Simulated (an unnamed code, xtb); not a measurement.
**Ranking isomers of C2OS2**

9 gas-phase structures of C2OS2, found in a search over its isomers (lower ones may exist). Each was relaxed with GFN2-xTB; where two conformers were screened, the lower at r2SCAN-D4/def2-SVP is listed:

A. `O=C=C=S=S`, a singlet
B. `O=C=C1SS1`, a singlet
C. `S=C=C1OS1`, a singlet
D. the triplet with the links of `S=C=C=[O+][S-]`
E. the triplet with the links of `O=S=C=C=S`
F. `S=C1OC1=S`, a singlet
G. `O=C1SC1=S`, a singlet
H. `O=S=C=C=S`, a singlet
I. the triplet with the links of `O=C=C=S=S`

Task: Which do you expect lowest at r2SCAN-D4/def2-SVP, and how would the others follow?

Result: Calculated order at r2SCAN-D4/def2-SVP: G (0.0), A (20.4), F (21.1), B (26.5), I (37.5), H (40.5), E (63.6), C (66.4), D (76.9) kcal/mol. Less than 1 kcal/mol parts A and F, so the order within that pair means little.

Energies above the lowest of each column, in kcal/mol; the last columns are at PBE-D3(BJ)/def2-SVP geometries and were run for some of them only (a dash: not run or not comparable):

```csv
structure,GFN2-xTB,HF/STO-3G,r2SCAN-D4/def2-SVP,PBE-D3(BJ)/def2-SVP,CCSD(T)/def2-SVP + ΔMP2/def2-TZVPP
G,0.0,0.0,0.0,0.0,0.0
A,5.0,63.4,20.4,19.6,17.2
F,23.8,6.8,21.1,–,–
B,2.4,3.8,26.5,–,–
I,–,7.8,37.5,–,–
H,25.7,102.5,40.5,–,–
E,–,21.4,63.6,–,–
C,34.5,34.0,66.4,–,–
D,–,15.2,76.9,–,–
```

Every level run on G puts it lowest or level with the lowest. Some further structures that were screened fall inside this span and aren't listed. Frequencies (PBE-D3(BJ)/def2-SVP) were run for A, G alone. The ΔMP2 step shifts differences by up to 7.6 kcal/mol, which makes them less sure. GFN2-xTB has no spin polarisation and isn't compared across spin states. Open shells are spin-unrestricted, some with notable spin contamination. Large T1 diagnostics make some coupled-cluster values less sure. ΔMP2 is the change of the MP2 energy from the smaller to the larger basis.

Over these structures GFN2-xTB departs from r2SCAN-D4/def2-SVP by 10.2 kcal/mol on average once a common shift is removed. The r2SCAN-D4/def2-SVP energy: about 3.8 s on a shared host (unnamed code, xtb 6.7.1).
